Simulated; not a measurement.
A set of cells, compared by their lattice constants.

Cell A: B (P4₂/nnm), 50 atoms in the cell; this is a cell whose start was taken from, or built on, an entry of a structure database, and that this text hasn't matched to a measured one, k-point mesh 4×4×7 on the run's own vectors.
```
CELL_PARAMETERS angstrom
      8.84248     0.00000     0.00000
      0.00000     8.84248     0.00000
      0.00000     0.00000     4.94643
ATOMIC_POSITIONS crystal
  B  0.32975 0.08631 0.40448
  B  0.41369 0.82975 0.90448
  B  0.67025 0.91369 0.40448
  B  0.58631 0.17025 0.90448
  B  0.32975 0.91369 0.59552
  B  0.41369 0.17025 0.09552
  B  0.67025 0.08631 0.59552
  B  0.58631 0.82975 0.09552
  B  0.17025 0.41369 0.09552
  B  0.08631 0.67025 0.59552
  B  0.82975 0.58631 0.09552
  B  0.91369 0.32975 0.59552
  B  0.17025 0.58631 0.90448
  B  0.08631 0.32975 0.40448
  B  0.82975 0.41369 0.90448
  B  0.91369 0.67025 0.40448
  B  0.22816 0.08277 0.08900
  B  0.41723 0.72816 0.58900
  B  0.77184 0.91723 0.08900
  B  0.58277 0.27184 0.58900
  B  0.22816 0.91723 0.91100
  B  0.41723 0.27184 0.41100
  B  0.77184 0.08277 0.91100
  B  0.58277 0.72816 0.41100
  B  0.27184 0.41723 0.41100
  B  0.08277 0.77184 0.91100
  B  0.72816 0.58277 0.41100
  B  0.91723 0.22816 0.91100
  B  0.27184 0.58277 0.58900
  B  0.08277 0.22816 0.08900
  B  0.72816 0.41723 0.58900
  B  0.91723 0.77184 0.08900
  B  0.12877 0.12877 0.39222
  B  0.37123 0.62877 0.89222
  B  0.87123 0.87123 0.39222
  B  0.62877 0.37123 0.89222
  B  0.12877 0.87123 0.60778
  B  0.37123 0.37123 0.10778
  B  0.87123 0.12877 0.60778
  B  0.62877 0.62877 0.10778
  B  0.24590 0.24590 0.57644
  B  0.25410 0.74590 0.07644
  B  0.75410 0.75410 0.57644
  B  0.74590 0.25410 0.07644
  B  0.24590 0.75410 0.42356
  B  0.25410 0.25410 0.92356
  B  0.75410 0.24590 0.42356
  B  0.74590 0.74590 0.92356
  B  0.00000 0.00000 0.50000
  B  0.50000 0.50000 0.00000
```

Cell B: B25N (P4₂/nnm), 52 atoms in the cell; this is a cell whose start was taken from, or built on, an entry of a structure database, and that this text hasn't matched to a measured one, k-point mesh 4×4×7 on the run's own vectors.
```
B25N
1.0
    8.83957     0.00000     0.00000
    0.00000     8.83957     0.00000
    0.00000     0.00000     4.99502
B N
50 2
Direct
  0.32822   0.08388   0.40547
  0.41612   0.82822   0.90547
  0.67178   0.91612   0.40547
  0.58388   0.17178   0.90547
  0.32822   0.91612   0.59453
  0.41612   0.17178   0.09453
  0.67178   0.08388   0.59453
  0.58388   0.82822   0.09453
  0.17178   0.41612   0.09453
  0.08388   0.67178   0.59453
  0.82822   0.58388   0.09453
  0.91612   0.32822   0.59453
  0.17178   0.58388   0.90547
  0.08388   0.32822   0.40547
  0.82822   0.41612   0.90547
  0.91612   0.67178   0.40547
  0.22946   0.08317   0.09321
  0.41683   0.72946   0.59321
  0.77054   0.91683   0.09321
  0.58317   0.27054   0.59321
  0.22946   0.91683   0.90679
  0.41683   0.27054   0.40679
  0.77054   0.08317   0.90679
  0.58317   0.72946   0.40679
  0.27054   0.41683   0.40679
  0.08317   0.77054   0.90679
  0.72946   0.58317   0.40679
  0.91683   0.22946   0.90679
  0.27054   0.58317   0.59321
  0.08317   0.22946   0.09321
  0.72946   0.41683   0.59321
  0.91683   0.77054   0.09321
  0.13169   0.13169   0.39548
  0.36831   0.63169   0.89548
  0.86831   0.86831   0.39548
  0.63169   0.36831   0.89548
  0.13169   0.86831   0.60452
  0.36831   0.36831   0.10452
  0.86831   0.13169   0.60452
  0.63169   0.63169   0.10452
  0.24772   0.24772   0.58005
  0.25228   0.74772   0.08005
  0.75228   0.75228   0.58005
  0.74772   0.25228   0.08005
  0.24772   0.75228   0.41995
  0.25228   0.25228   0.91995
  0.75228   0.24772   0.41995
  0.74772   0.74772   0.91995
  0.00000   0.00000   0.50000
  0.50000   0.50000   0.00000
  0.00000   0.00000   0.00000
  0.50000   0.50000   0.50000
```

Computed with an electronic-structure code (plane waves, PAW), its PAW set soft_1. Each column's cells are at rest at that level. Cells are local rest points, mostly with their start's symmetry. Larger cells are relaxed from a start prepared with the learned potential CHGNet, on a coarser mesh till forces fall under 0.03 eV/Å, which some starts already meet. The meshes named are those of the closing points. Distinct lengths of the conventional cell; for sheets those of the run's cell.

Values (Å):

```
system           PBE  r2SCAN (own geometry)
------  ------------  ---------------------
A       8.842, 4.946           8.857, 4.907
B       8.840, 4.995           8.825, 4.990
```

With PBE the first length is nearly the same in both cells. With r2SCAN (own geometry) the first length of A exceeds that of B by 0.032 Å.

The program is a first-principles code.
